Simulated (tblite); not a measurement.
CH2F2, charge -1, doublet, at the geometry of the source list (a state made from the parent by changing its charge; the spin is typed, not shown lowest); GFN1-xTB (tblite).

Here is a job for tblite.
```
$ tblite run mol.xyz --method gfn1 --charge -1 --spin 1 --spin-polarized --json tblite.json --no-restart

# file mol.xyz
5

F     -1.06630000    -0.74440000    -0.06750000
C     -0.00230000     0.07460000     0.00820000
F      1.10940000    -0.67610000    -0.08880000
H     -0.00830000     0.57280000     0.98710000
H     -0.03250000     0.77310000    -0.83900000
```

It wrote (shortened):

```
xTB calculator
 | screened Coulomb repulsion
 | Coulomb electrostatics
 |  * isotropic Klopman-Ohno-Mataga-Nishimoto electrostatics
 |  * onsite third-order electrostatics
 | DFT-D3(BJ) dispersion correction
 | Interactions (1)
 | [1] spin polarization

halogen bonding energy    0.0000000000000E+00 Eh
repulsion energy          4.7970808365771E-02 Eh
dispersion energy        -5.4882352617947E-04 Eh
interaction energy        0.0000000000000E+00 Eh
number of electrons       2.1000000000000E+01 e
integral cutoff           1.9731147476801E+01 bohr

------------------------------------------------------------
  cycle        total energy    energy error   density error
------------------------------------------------------------
      1     -13.36325954009  -1.3410682E+01   3.8580340E-01
      2     -13.47025360966  -1.0699407E-01   2.0784522E-01
      3     -13.47486676308  -4.6131534E-03   1.0154985E-01
      4     -13.47273561596   2.1311471E-03   5.1464952E-02
      5     -13.46951986029   3.2157557E-03   6.6793380E-02
      6     -13.47717801519  -7.6581549E-03   6.5099563E-03
      7     -13.47707445877   1.0355642E-04   9.9312327E-03
      8     -13.47724306618  -1.6860741E-04   1.0041331E-03
      9     -13.47724448478  -1.4185961E-06   3.9595359E-04
     10     -13.47724475081  -2.6603295E-07   1.9079247E-05
------------------------------------------------------------

electronic energy        -1.3524666735650E+01 Eh
total energy             -1.3477244750811E+01 Eh

Post processing:
 | Mayer-Wiberg bond orders

[Info] JSON dump of results written to 'tblite.json'
```
